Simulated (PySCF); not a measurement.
methanol (CH4O), SMILES OC. Atoms are numbered in the order given.

```xyz
6

C     -0.0202     0.6654     0.0000
O      0.1222    -0.7482     0.0000
H     -0.5443     1.0284     0.8912
H      0.9857     1.0830     0.0000
H     -0.5443     1.0284    -0.8912
H     -0.7535    -1.1467     0.0000
```

The structure is a stationary point at B3LYP-D3(BJ)/def2-TZVP.

Calculation: B3LYP/def2-TZVPD (PySCF).

ESP charges are fitted to the potential on shells at 1.4 to 2.0 van der Waals radii. Atomic charges (e):

```
atom  meta-Löwdin  ESP fit    IAO
----  -----------  -------  -----
C1          -0.11     0.06  -0.19
O2          -0.53    -0.58  -0.57
H3           0.09     0.02   0.12
H4           0.12     0.09   0.16
H5           0.09     0.02   0.12
H6           0.33     0.39   0.36
```
